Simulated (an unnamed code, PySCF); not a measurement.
Species: C$_{2}$H$_{9}$N$_{2}$Si (charge 0, doublet). It need not be the lowest isomer of its formula. 
Coordinates optimised at B3LYP-D3(BJ)/def2-TZVP (unnamed code):
```
Si
N 1 1.7215
H 2 1.0089 1 119.14
H 2 1.0092 3 109.93 1 -143.22
N 1 1.7631 2 112.27 3 -77.39
H 5 1.0239 1 113.54 2 168.46
C 1 1.8749 2 107.13 3 43.96
H 7 1.0918 1 111.12 2 177.75
H 7 1.0919 8 108.23 1 121.43
H 7 1.0924 8 107.65 9 116.44
C 1 1.8754 2 108.26 3 165.93
H 11 1.0914 1 111.61 2 -179.54
H 11 1.0918 12 107.80 1 122.25
H 11 1.0921 12 108.45 13 116.80
```
Charge 0, spin multiplicity 2.


Quantity: enthalpy of formation at 298 K (from the atomisation energy, B3LYP-D3(BJ)/def2-TZVP harmonic zero-point and thermal terms from PySCF, and the atoms' enthalpies of formation in the G2/97 table, which holds older values for B and Si; no spin-orbit terms, and no core term in the frozen-core levels), in kcal/mol. Cores are frozen in the correlated levels unless marked. UHF or UKS for open shells. No spin-orbit coupling. Non-relativistic. The coupled-cluster limit lacks core correlation, which all-electron functionals hold. Basis-set limits of correlation are two-point, X^-3; Hartree-Fock from the larger set.

```tsv
level	program	enthalpy of formation at 298 K (kcal/mol)	minus last row
PBE0-D4/def2-TZVPD	unnamed code + dftd4	-10.2	-1.4
LC-wPBE-D3(BJ)/def2-TZVPD	unnamed code + dftd3	-11.7	-2.9
wB97X-V/def2-TZVPD	unnamed code	-14.3	-5.5
RPA@PBE/cc-pV(T+d)Z	unnamed code	65.6	74.4
SCS-MP2/6-31G	unnamed code	215.5	224.3
CCSD(T)/STO-3G	unnamed code	13.7	22.5
CCSD(T)/CBS(cc-pV(T+d)Z,cc-pV(Q+d)Z)	unnamed code	-8.8	0.0
```
